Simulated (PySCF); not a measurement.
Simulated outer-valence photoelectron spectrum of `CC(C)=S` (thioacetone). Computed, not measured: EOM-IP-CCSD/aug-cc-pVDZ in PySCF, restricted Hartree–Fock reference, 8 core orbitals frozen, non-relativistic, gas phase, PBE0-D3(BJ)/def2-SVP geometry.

Each root has a Gaussian of 0.3 eV full width with its one-hole share as area; cross sections and vibrations are left out, and the highest printed point is 100.

```csv
ionisation energy (eV),intensity
8.0,0
8.2,10
8.4,65
8.6,35
8.8,2
9.0,0
9.2,0
9.4,0
9.6,0
9.8,0
10.0,0
10.2,16
10.4,70
10.6,26
10.8,1
11.0,0
11.2,0
11.4,0
11.6,0
11.8,0
12.0,0
12.2,8
12.4,61
12.6,41
12.8,10
13.0,62
13.2,40
13.4,2
13.6,0
13.8,4
14.0,50
14.2,53
14.4,5
14.6,0
14.8,8
15.0,67
15.2,100
15.4,69
15.6,71
15.8,16
16.0,0
```

**Question.** Where are the maxima, and how many lines lie under the curve?

**Answer.** 7 maxima, at 8.5, 10.4, 12.5, 13.1, 14.1, 15.2 and 15.6 eV, from 8 lines. At this width some lines have no maximum of their own.

**Question.** List the lines with their holes.

**Answer.** 
| E (eV) | leading hole (HF orbital) | area | Koopmans (eV) |
| --- | --- | --- | --- |
| 8.45 | HOMO | 0.95 | 9.07 |
| 10.42 | HOMO-1 | 0.95 | 10.39 |
| 12.47 | HOMO-2 | 0.95 | 13.46 |
| 13.07 | HOMO-3 | 0.95 | 14.35 |
| 14.10 | HOMO-4 | 0.95 | 15.15 |
| 15.07 | HOMO-6 | 0.93 | 16.59 |
| 15.27 | HOMO-5 | 0.94 | 16.56 |
| 15.58 | HOMO-7 | 0.94 | 16.70 |

The widest gap, 2.05 eV, lies between 10.42 and 12.47 eV. Only orbitals with −ε under 21 eV, eight at most, were ionised, so the high end of the curve may lack lines.

Timing: the PySCF run behind this (10 atoms in its input) took 64 s of wall time on one thread of AMD EPYC 9R45, with a peak memory of 2.6 GiB. The host was shared with other jobs.
